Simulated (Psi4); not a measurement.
# U-wB97M-V/def2-TZVPPD run of O2F (SMILES [O]OF)

Aim: the energy change on altering one bond length of O2F at U-wB97M-V/def2-TZVPPD, from 2 runs. 

Program for the calculation: Psi4 1.11.

2 further runs of the same task are left out: 2 set aside as unsound or not needed.

## Step 1: The structure to begin with

The species is O2F (3 atoms), meant as a doublet with charge 0. SMILES: `[O]OF`. Geometry: relaxed at PBE0-D4/def2-TZVP.

Bond lengths: O1–O2 1.181 Å. A long bond or contact: O2–F3 1.573 Å.

## Step 2: A single-point energy at U-wB97M-V/def2-TZVPPD

calc.in reads:

```
memory 2200 mb

molecule {
  0 2
  O      0.933400    -0.295440     0.482240
  O      0.133270     0.497870     0.127930
  F     -1.066650    -0.202430    -0.610160
  symmetry c1
  no_reorient
  no_com
}

set {
  reference uks
  puream true
  e_convergence 1e-09
  d_convergence 1e-08
  scf_type pk
  dft_radial_points 99
  dft_spherical_points 590
  maxiter 100
}

energy_value = energy("wb97m-v/def2-TZVPPD")
```

On the command line:

```
$ psi4 -n 1 calc.in calc.out
```

calc.out:

```text
[...]
  Running in c1 symmetry.
[...]
  Nuclear repulsion =   69.596692195353654
[...]
  Multiplicity = 2
[...]
  Nalpha       = 13
  Nbeta        = 12
[...]
    Number of basis functions: 120
[...]
   @UKS iter   1:  -250.00534254722174   -4.92265e-01   4.50179e-03 ADIIS/DIIS
[...]
   @UKS iter  19:  -250.11214067355809   -1.06866e-11   7.63437e-09 DIIS
[...]
   @S^2 Observed:                7.976596235E-01
[...]
    Orbital Energies [Eh]
    ---------------------
    Alpha Occupied:
       1A    -24.913654     2A    -19.608565     3A    -19.523549
       4A     -1.522564     5A     -1.289160     6A     -0.995483
       7A     -0.746097     8A     -0.737678     9A     -0.721964
      10A     -0.530622    11A     -0.517386    12A     -0.481235
      13A     -0.444533
    Alpha Virtual:
      14A     -0.047882    15A      0.062819    16A      0.073443
      17A      0.079209    18A      0.092394    19A      0.132151
      20A      0.136630    21A      0.139329    22A      0.164651
      23A      0.172402    24A      0.203742    25A      0.251421
[...]
  @UKS Final Energy:  -250.11214067355809
   => Energetics <=
    Nuclear Repulsion Energy =             69.5966921953536541
    One-Electron Energy =                -483.4111781250217632
    Two-Electron Energy =                 183.7102859990901038
    DFT Exchange-Correlation Energy =     -20.1127095509238565
    Empirical Dispersion Energy =           0.0000000000000000
    VV10 Nonlocal Energy =                  0.1047688079437537
    Total Energy =                       -250.1121406735580877
[...]
 Multipole Moments:
 ------------------------------------------------------------------------------------
     Multipole            Electronic (a.u.)      Nuclear  (a.u.)        Total (a.u.)
 ------------------------------------------------------------------------------------
 L = 1.  Multiply by 2.5417464519 to convert [e a0] to [Debye]
 Dipole X            :          2.5338670           -2.0153740            0.5184929
 Dipole Y            :          0.6216897           -0.3825373            0.2391525
 Dipole Z            :          1.4648764           -1.1528841            0.3119923
 Magnitude           :                                                    0.6506674
[...]
```

Run time: 61 s. Hardware: 1 thread of INTEL XEON PLATINUM 8581C at 2.30GHz (Emerald Rapids), shared host; peak memory 0.96 GiB.

## Step 3: The distorted shape

fo2.xyz reads:

```xyz
3
FO2
O      1.053414    -0.414432     0.535384
O      0.133270     0.497870     0.127930
F     -1.066650    -0.202430    -0.610160
```

fo2.py reads:

```python
import psi4

psi4.set_memory(2200000000)
psi4.set_num_threads(1)
psi4.set_output_file('psi4.out', False)

with open('fo2.xyz') as f:
    atoms = ''.join(f.readlines()[2:])
geom = psi4.geometry('0 2\n' + atoms + 'symmetry c1')

options = {'basis': 'def2-TZVPPD', 'reference': 'uks', 'puream': True, 'e_convergence': 1e-09, 'd_convergence': 1e-08, 'scf_type': 'pk', 'dft_radial_points': 99, 'dft_spherical_points': 590, 'maxiter': 100}
psi4.set_options(options)

result, w = psi4.energy("wb97m-v", return_wfn=True)
print(f'total energy {result:.8f} hartree = {result * 27.211386:.5f} eV')
```

On the command line:

```
$ python fo2.py
```

psi4.out:

```text
[...]
  Running in c1 symmetry.
[...]
  Nuclear repulsion =   64.902218334386163
[...]
  Multiplicity = 2
[...]
  Nalpha       = 13
  Nbeta        = 12
[...]
    Number of basis functions: 120
[...]
   @UKS iter   1:  -249.96806063666557   -8.40571e-01   4.65675e-03 DIIS/ADIIS
[...]
   @UKS iter  21:  -250.08613531795433   -3.29692e-12   8.07198e-09 DIIS
[...]
   @S^2 Observed:                7.846553659E-01
[...]
    Orbital Energies [Eh]
    ---------------------
    Alpha Occupied:
       1A    -24.951588     2A    -19.597463     3A    -19.521049
       4A     -1.402156     5A     -1.291014     6A     -1.029010
       7A     -0.697627     8A     -0.680219     9A     -0.669471
      10A     -0.553156    11A     -0.538115    12A     -0.499328
      13A     -0.475308
    Alpha Virtual:
      14A     -0.072118    15A      0.053973    16A      0.075659
      17A      0.079553    18A      0.095650    19A      0.122223
      20A      0.132035    21A      0.137802    22A      0.140221
      23A      0.162043    24A      0.172499    25A      0.202555
[...]
  @UKS Final Energy:  -250.08613531795433
   => Energetics <=
    Nuclear Repulsion Energy =             64.9022183343861627
    One-Electron Energy =                -474.3236935980407907
    Two-Electron Energy =                 179.2372863970718981
    DFT Exchange-Correlation Energy =     -20.0069095714770491
    Empirical Dispersion Energy =           0.0000000000000000
    VV10 Nonlocal Energy =                  0.1049631201054730
    Total Energy =                       -250.0861353179543300
[...]
 Multipole Moments:
 ------------------------------------------------------------------------------------
     Multipole            Electronic (a.u.)      Nuclear  (a.u.)        Total (a.u.)
 ------------------------------------------------------------------------------------
 L = 1.  Multiply by 2.5417464519 to convert [e a0] to [Debye]
 Dipole X            :         -0.7773008            1.1363419            0.3590411
 Dipole Y            :          0.0168381            0.1460411            0.1628792
 Dipole Z            :          0.0000000           -0.0000000            0.0000000
 Magnitude           :                                                    0.3942589
[...]
```

Standard output:

```text
total energy -250.08613532 hartree = -6805.19036 eV
```

Run time: 69 s. Hardware: 1 thread of INTEL XEON PLATINUM 8581C at 2.30GHz (Emerald Rapids), shared host; peak memory 0.95 GiB.

## Step 4: Outcome

Level: U-wB97M-V/def2-TZVPPD.

| quantity | value |
| --- | --- |
| first shape: total energy | -250.11214 Eh |
| first shape: dipole moment | 1.65 D |
| first shape: HOMO energy (highest over α and β) | -12.10 eV |
| first shape: LUMO energy (lowest over α and β) | -1.79 eV |
| first shape: ⟨S²⟩ | 0.798 |
| distorted shape: total energy | -250.08614 Eh |
| distorted shape: dipole moment | 1.00 D |
| distorted shape: HOMO energy (highest over α and β) | -12.93 eV |
| distorted shape: LUMO energy (lowest over α and β) | -2.69 eV |
| distorted shape: ⟨S²⟩ | 0.785 |
| energy change with the O1–O2 bond stretched from 1.181 to 1.358 Å | 0.708 eV |

With the O1–O2 bond stretched from 1.181 to 1.358 Å the energy rises by 0.71 eV (68.3 kJ/mol). The first shape isn't relaxed at this level, so the change isn't measured from a minimum.
